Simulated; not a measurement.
Lattice constant a (Å) of 24 elemental metals, computed with PBE (PAW) and with r²SCAN (PAW). The set holds measured phases with no doubt noted on the run or the magnetic state but for the caveats below. 20 more of the class have both values but aren't in it, for one of these reasons: built or high-temperature cells, doubts on the run or the magnetic state, unlike cells, values of zero, layered or molecular crystals, cells that aren't cubic. Solids without a value at one level (not run, failed, or a magnetic order lost), or held back for tests, aren't counted.

All rows, in order of the shift (worked out from unrounded values):

| solid | PBE | r²SCAN | shift (%) |
|---|---|---|---|
| fcc Cu | 3.629 | 3.577 | -1.45 |
| fcc Al | 4.040 | 3.992 | -1.19 |
| fcc Ni | 3.519 | 3.478 | -1.17 |
| fcc Ag | 4.147 | 4.104 | -1.05 |
| fcc Pb | 5.040 | 4.994 | -0.93 |
| fcc Pd | 3.943 | 3.908 | -0.88 |
| fcc Au | 4.158 | 4.125 | -0.80 |
| fcc Rh | 3.830 | 3.800 | -0.78 |
| fcc Pt | 3.970 | 3.940 | -0.75 |
| fcc Ir | 3.871 | 3.844 | -0.68 |
| bcc V | 2.997 | 2.982 | -0.48 |
| bcc W | 3.184 | 3.169 | -0.46 |
| bcc Ta | 3.319 | 3.305 | -0.43 |
| bcc Mo | 3.161 | 3.151 | -0.31 |
| bcc Nb | 3.310 | 3.303 | -0.20 |
| bcc Na | 4.197 | 4.223 | +0.63 |
| fcc Ca | 5.526 | 5.568 | +0.75 |
| bcc Ba | 5.021 | 5.070 | +0.98 |
| fcc Sr | 6.030 | 6.101 | +1.18 |
| bcc K | 5.284 | 5.348 | +1.22 |
| bcc Li | 3.435 | 3.477 | +1.23 |
| bcc Fe | 2.831 | 2.866 | +1.24 |
| bcc Rb | 5.670 | 5.747 | +1.36 |
| bcc Cs | 6.162 | 6.273 | +1.80 |

The shift from PBE to r²SCAN has a median of -0.45 %, and eight in ten lie between -1.13 % and +1.24 %; r²SCAN is the larger in 9 of 24.

The program's runs of these crystals have no spin polarisation, but for bcc Fe, fcc Ni. A magnetic state wasn't tried for fcc Pd, bcc V, fcc Pt, fcc Rh with meta-GGA or hybrid levels, which favour moments.

Density-functional runs with spin start from parallel moments for bcc Fe, parallel moments for fcc Ni.

Spin–orbit coupling is left out, also for the solids with elements from indium on (bcc Ta, fcc Pt, bcc Ba, bcc W, fcc Ir, bcc Cs, fcc Pb, fcc Au); its size isn't shown.

The program's density-functional and Hartree–Fock values are scalar-relativistic unless marked +SOC, with PAW data made under PBE.
